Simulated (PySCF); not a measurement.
# BH: magnetic properties

Aim: compute the magnetic properties of BH (`[BH]`).

Programs: PySCF 2.14.0, with routines of our own; each step states its level. All values are computed. Atoms count from 0.

## 1. The starting structure

2 atoms, charge 0, multiplicity 1; geometry from: GFN2-xTB.

## 2. Optimising the geometry at PBE0-D3(BJ)/def2-SVP

The job: settings as JSON, then the geometry in Å.

```
{"job": {"xc": "PBE0", "basis": "def2-SVP", "d3": "d3bj", "grid": 1, "kind": "geom"}, "charge": 0, "multiplicity": 1}
B      0.583872    -0.002998    -0.002714
H     -0.581115     0.004266    -0.011434
```

Command:

```console
OMP_NUM_THREADS=1 python excited_run.py task.json out
```

The driver reads the jobs from task.json and runs them one after another.

Output:

```text
step   0  E = -25.21488847  max force = 0.040348
step   1  E = -25.21797451  max force = 0.001720
step   2  E = -25.21798147  max force = 0.000478
step   3  E = -25.21798209  max force = 0.000005
optimisation converged
```

Wall time 0.95 s (1 thread of Arm Neoverse N1, shared host); peak memory 0.22 GiB.

Along the way:

```csv
step,energy from step 0 (eV),largest force component (eV/Å)
0,0.0000,2.0748
1,-0.0840,0.0884
2,-0.0842,0.0246
3,-0.0842,0.0003
```

The bond:

```
 bond  before (Å)  after (Å)  change (Å)
B0–H1       1.165      1.252      +0.087
```

The end geometry stands in the next job.

| at the end point | value |
| --- | --- |
| point group (found at 0.08 Å tolerance) | Cinfv |
| rotational constants (GHz, main isotopes) | 349.0, 349.0 |
| dipole moment (D) | 1.60 |

## 3. Magnetic properties: GIAO B3LYP/aug-pcSseg-1

The job: settings as JSON, then the geometry in Å.

```
{"job": {"kind": "mag", "xc": "B3LYP", "basis": "aug-pcSseg-1", "isotopologues": 4}, "charge": 0, "multiplicity": 1}
B      0.623727    -0.000665    -0.001149
H     -0.628596     0.007161    -0.010544
```

With the program's defaults for keys left out, this is: GIAO B3LYP/aug-pcSseg-1 magnetisability, rotational g tensor and spin-rotation constants, non-relativistic, gas phase.

Output:

```text
coarse grid: 1712 points
cycle   1  E = -25.2797408310  dE = -1.139e-01  |g| = 9.314e-02  |ddm| = 1.299e+00
cycle   2  E = -25.2822776476  dE = -2.537e-03  |g| = 3.528e-02  |ddm| = 2.101e-01
cycle   3  E = -25.2828092132  dE = -5.316e-04  |g| = 6.962e-03  |ddm| = 1.469e-01
cycle   4  E = -25.2828322565  dE = -2.304e-05  |g| = 3.651e-04  |ddm| = 3.395e-02
cycle   5  E = -25.2828323443  dE = -8.781e-08  |g| = 3.474e-05  |ddm| = 1.819e-03
final grid: 16584 points
cycle   6  E = -25.2889952647  dE = -2.542e-06  |g| = 3.583e-04  |ddm| = 2.419e-02
cycle   7  E = -25.2889953167  dE = -5.210e-08  |g| = 9.228e-05  |ddm| = 1.437e-03
cycle   8  E = -25.2889953204  dE = -3.631e-09  |g| = 1.223e-05  |ddm| = 4.243e-04
cycle   9  E = -25.2889953205  dE = -7.738e-11  |g| = 4.409e-06  |ddm| = 8.519e-05
converged SCF energy = -25.2889953205

Magnetisability tensor (1e-30 J/T^2)
     -199.43        4.36       -5.23
        4.36      498.12        0.03
       -5.23        0.03      498.10
isotropic 265.60   principal values    -199.50    498.14    498.14
isotropic susceptibility 15.995 1e-6 cm^3/mol

Inertial axes            a          b          c
rot. const./GHz           -   348.9786   348.9786
chi total           -12.014     29.999     29.999
chi diamagnetic     -12.014    -20.922    -20.922
chi paramagnetic      0.000     50.921     50.921
quadrupole/D A       -3.497      1.749      1.749
g nuclear                 -     0.9540     0.9540
g electronic              -    -8.3483    -8.3483
g total                   -    -7.3944    -7.3944

Spin-rotation constants (kHz, H = +C I.J)
atom  isotope        aa         bb         cc
  0    11B            -    474.060    474.060
  1     1H            -    -10.515    -10.515

Isotopologues: g along a, b, c
10B   at 0                       -    -7.4603    -7.4603
2H    at 1                       -    -4.0309    -4.0309
```

Wall time 0.49 s (1 thread of Arm Neoverse N1, shared host); peak memory 0.26 GiB.

From this job:

| quantity | value |
| --- | --- |
| magnetisability | 266·10⁻³⁰ J/T² |
| molar susceptibility | 16.0·10⁻⁶ cm³/mol |
| rotational g (a, b, c) | –, -7.3944, -7.3944 |

## 4. Magnetic properties: GIAO B97-D/IGLO-II in chloroform

The job: settings as JSON, then the geometry in Å.

```
{"job": {"kind": "mag", "xc": "B97-D", "basis": "IGLO-II", "solvent": "chloroform"}, "charge": 0, "multiplicity": 1}
B      0.623727    -0.000665    -0.001149
H     -0.628596     0.007161    -0.010544
```

Level: GIAO B97-D/IGLO-II magnetisability, non-relativistic, IEF-PCM chloroform.

Output:

```text
coarse grid: 1712 points
cycle   1  E = -25.2827974915  dE = -9.049e-02  |g| = 9.647e-02  |ddm| = 8.807e-01
cycle   2  E = -25.2849448044  dE = -2.147e-03  |g| = 3.473e-02  |ddm| = 1.065e-01
cycle   3  E = -25.2853408385  dE = -3.960e-04  |g| = 8.780e-03  |ddm| = 5.602e-02
cycle   4  E = -25.2853738431  dE = -3.300e-05  |g| = 3.075e-04  |ddm| = 1.992e-02
cycle   5  E = -25.2853738726  dE = -2.947e-08  |g| = 8.492e-05  |ddm| = 8.283e-04
final grid: 16584 points
cycle   6  E = -25.2816730010  dE = -3.489e-05  |g| = 2.044e-03  |ddm| = 1.587e-02
cycle   7  E = -25.2816733720  dE = -3.710e-07  |g| = 7.438e-04  |ddm| = 2.217e-03
cycle   8  E = -25.2816735411  dE = -1.691e-07  |g| = 1.948e-04  |ddm| = 1.530e-03
cycle   9  E = -25.2816735578  dE = -1.678e-08  |g| = 1.606e-05  |ddm| = 4.104e-04
cycle  10  E = -25.2816735579  dE = -1.000e-10  |g| = 2.753e-06  |ddm| = 3.711e-05
converged SCF energy = -25.2816735579

Magnetisability tensor (1e-30 J/T^2)
     -193.29        3.67       -4.41
        3.67      394.09        0.03
       -4.41        0.03      394.08
isotropic 198.30   principal values    -193.35    394.12    394.12
isotropic susceptibility 11.942 1e-6 cm^3/mol

Inertial axes            a          b          c
rot. const./GHz           -   348.9786   348.9786
chi total           -11.644     23.734     23.734
chi diamagnetic     -11.644    -20.827    -20.827
chi paramagnetic      0.000     44.561     44.561
quadrupole/D A       -3.809      1.905      1.905
```

Run time: 0.48 s. Hardware: 1 thread of Arm Neoverse N1, shared host; peak memory 0.26 GiB.

Key values:

```csv
quantity,value
magnetisability,198·10⁻³⁰ J/T²
molar susceptibility,11.9·10⁻⁶ cm³/mol
```

## 5. Magnetic properties: GIAO LDA/6-31++G** in chloroform

The job: settings as JSON, then the geometry in Å.

```
{"job": {"kind": "mag", "xc": "LDA", "basis": "6-31++G**", "solvent": "chloroform", "scf": {"damp": 0.1}}, "charge": 0, "multiplicity": 1}
B      0.623727    -0.000665    -0.001149
H     -0.628596     0.007161    -0.010544
```

With the program's defaults for keys left out, this is: GIAO LDA/6-31++G** magnetisability, non-relativistic, IEF-PCM chloroform.

Output:

```text
damping 0.10 in the first 6 cycles
final grid: 16584 points
cycle   1  E = -24.9684983064  dE = -8.504e-02  |g| = 7.932e-02  |ddm| = 1.094e+00
cycle   2  E = -24.9707248550  dE = -2.227e-03  |g| = 1.112e-02  |ddm| = 1.588e-01
cycle   3  E = -24.9707642536  dE = -3.940e-05  |g| = 3.898e-03  |ddm| = 2.100e-02
cycle   4  E = -24.9707683001  dE = -4.046e-06  |g| = 2.333e-03  |ddm| = 1.532e-02
cycle   5  E = -24.9707698154  dE = -1.515e-06  |g| = 1.508e-03  |ddm| = 9.993e-03
cycle   6  E = -24.9707701521  dE = -3.366e-07  |g| = 1.258e-03  |ddm| = 7.625e-03
cycle   7  E = -24.9707703868  dE = -2.347e-07  |g| = 1.050e-03  |ddm| = 6.348e-03
cycle   8  E = -24.9707709290  dE = -5.423e-07  |g| = 5.418e-07  |ddm| = 2.898e-03
cycle   9  E = -24.9707709290  dE = -1.670e-13  |g| = 3.740e-08  |ddm| = 1.653e-06
converged SCF energy = -24.9707709290

Magnetisability tensor (1e-30 J/T^2)
     -204.63        4.64       -5.57
        4.64      537.60        0.03
       -5.57        0.03      537.59
isotropic 290.19   principal values    -204.70    537.63    537.63
isotropic susceptibility 17.476 1e-6 cm^3/mol

Inertial axes            a          b          c
rot. const./GHz           -   348.9786   348.9786
chi total           -12.327     32.377     32.377
chi diamagnetic     -12.327    -21.345    -21.345
chi paramagnetic      0.000     53.722     53.722
quadrupole/D A       -3.622      1.811      1.811
```

It took 0.34 s on 1 thread of Arm Neoverse N1, shared host; peak memory 0.26 GiB.

Key values:

```csv
quantity,value
magnetisability,290·10⁻³⁰ J/T²
molar susceptibility,17.5·10⁻⁶ cm³/mol
```

## 6. Magnetic properties: GIAO PBE0/cc-pVTZ

The job: settings as JSON, then the geometry in Å.

```
{"job": {"kind": "mag", "xc": "PBE0", "basis": "cc-pVTZ", "scf": {"conv": 0.01, "max_cycle": 56}}, "charge": 0, "multiplicity": 1}
B      0.623727    -0.000665    -0.001149
H     -0.628596     0.007161    -0.010544
```

With the program's defaults for keys left out, this is: GIAO PBE0/cc-pVTZ magnetisability, rotational g tensor and spin-rotation constants, non-relativistic, gas phase.

Output:

```text
final grid: 16584 points
cycle   1  E = -25.2439292568  dE = -1.184e-01  |g| = 9.932e-02  |ddm| = 2.314e+00
cycle   2  E = -25.2468617570  dE = -2.933e-03  |g| = 3.340e-02  |ddm| = 3.894e-01
converged SCF energy = -25.2468617570

Magnetisability tensor (1e-30 J/T^2)
     -193.71        4.86       -5.84
        4.86      584.70        0.04
       -5.84        0.04      584.69
isotropic 325.23   principal values    -193.78    584.73    584.73
isotropic susceptibility 19.586 1e-6 cm^3/mol

Inertial axes            a          b          c
rot. const./GHz           -   348.9786   348.9786
chi total           -11.670     35.213     35.213
chi diamagnetic     -11.670    -20.323    -20.323
chi paramagnetic      0.000     55.536     55.536
quadrupole/D A       -3.208      1.604      1.604
g nuclear                 -     0.9540     0.9540
g electronic              -    -9.1050    -9.1050
g total                   -    -8.1510    -8.1510

Spin-rotation constants (kHz, H = +C I.J)
atom  isotope        aa         bb         cc
  0    11B            -    517.947    517.947
  1     1H            -    -10.256    -10.256
```

It took 0.46 s on 1 thread of Arm Neoverse N1, shared host; peak memory 0.27 GiB.

It converged, yet the result is unsound: the SCF threshold of 0.01 Eh is far too loose.

## 7. Results

```
                                                quantity                               value
                                             point group                               Cinfv
                    rotational constants (main isotopes)                  348.98, 348.98 GHz
       magnetisability (step 3, GIAO B3LYP/aug-pcSseg-1)                      266·10⁻³⁰ J/T²
  molar susceptibility (step 3, GIAO B3LYP/aug-pcSseg-1)                   16.0·10⁻⁶ cm³/mol
rotational g (a, b, c) (step 3, GIAO B3LYP/aug-pcSseg-1)                 –, -7.3944, -7.3944
                                                    runs  0 failed, 1 ended on unsound input
```

**Reading.** Relaxing lowered the energy by 0.084 eV in 3 steps; the close pair that moved most is B0–H1, from 1.165 to 1.252 Å. At GIAO B3LYP/aug-pcSseg-1 the magnetisability is positive: the paramagnetic term outweighs the diamagnetic one, and such values are sensitive to the functional. Vibrational averaging and real surroundings are missing from these values.
